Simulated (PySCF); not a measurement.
Gas-phase reaction: HCHO (formaldehyde) + 2 C3H4 (propyne) → C5H6 (cyclopentadiene) + CH3CHO (ethanal)

Method: PySCF energies (xtb for GFN2) plus ideal-gas RRHO corrections (1 bar). 'Table' is the NASA 1993 thermochemical table (part measured, part estimated). † marks an energy on the PBE0/def2-TZVP geometry and frequencies; other levels use their own. MP2 freezes the core. 6-31G* has spherical d functions here. All species are closed-shell singlets. MP2 isn't extrapolated to the basis-set limit; its ΔH°(298 K) is -304.1 kJ in def2-SVP and -295.1 kJ in def2-TZVPP. The harmonic model lacks anharmonicity and excited electronic states, which grow with temperature; levels with a mode under 35 cm⁻¹ are left out. Internal rotation in CH3CHO (ethanal) is treated as a harmonic vibration of one conformer, which makes the entropy rough. The table's entry may be an old estimate for C5H6 (cyclopentadiene) (not checked at source). Warning, point group unlike the PBE0 one: C5H6 (cyclopentadiene) (GFN2-xTB).

```json
[
 {"level": "table", "ΔH°(298 K), kJ": "-292.3", "minus table": "-", "ΔG°(1600 K), kJ": "-1.6"},
 {"level": "GFN2-xTB", "ΔH°(298 K), kJ": "-324.1", "minus table": "-31.8", "ΔG°(1600 K), kJ": "-40.3"},
 {"level": "HF/6-31G*", "ΔH°(298 K), kJ": "-278.9", "minus table": "13.4", "ΔG°(1600 K), kJ": "6.8"},
 {"level": "HF/def2-TZVP†", "ΔH°(298 K), kJ": "-254.2", "minus table": "38.1", "ΔG°(1600 K), kJ": "32.7"},
 {"level": "MP2/def2-TZVPP†", "ΔH°(298 K), kJ": "-295.1", "minus table": "-2.8", "ΔG°(1600 K), kJ": "-8.1"},
 {"level": "PBE/def2-SVP", "ΔH°(298 K), kJ": "-343.8", "minus table": "-51.5", "ΔG°(1600 K), kJ": "-58.4"},
 {"level": "r2SCAN/def2-TZVP†", "ΔH°(298 K), kJ": "-322.4", "minus table": "-30.1", "ΔG°(1600 K), kJ": "-35.4"},
 {"level": "ωB97M-V/def2-TZVP†", "ΔH°(298 K), kJ": "-304.7", "minus table": "-12.4", "ΔG°(1600 K), kJ": "-17.8"},
 {"level": "ωB97X-V/def2-TZVP†", "ΔH°(298 K), kJ": "-320.2", "minus table": "-27.9", "ΔG°(1600 K), kJ": "-33.2"}
]
```
